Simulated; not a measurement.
Spin states of [diphosphorus]+, started from a rough parent molecule geometry. Each multiplicity (2, 4) was relaxed separately from this start (or a copy with other small noise):

```xyz
2

P      0.9636     0.0118     0.0031
P     -0.9636    -0.0118    -0.0031
```

Charge 1. Energies are electronic, without zero-point terms. Only these multiplicities were tried. The multiplicity alone is fixed; the spatial state is the one that the search reached.

**Question.** Which multiplicity is lowest with r2SCAN/def2-TZVP (unrestricted), and by how much?

**Answer.** Doublet < quartet. The doublet lies lowest; the quartet follows 41.3 kcal/mol above it.

```
state    ΔE (kcal/mol)  <S²>  point group     bonding  Hessian
-------  -------------  ----  -----------  ----------  -------
doublet            0.0  0.76          D∞h  same bonds  minimum
quartet           41.3  3.77          D∞h  same bonds  minimum
```

- doublet: Bond lengths (Å): P1–P2 1.976.
- quartet: Bonds (Å): P1–P2 2.226.
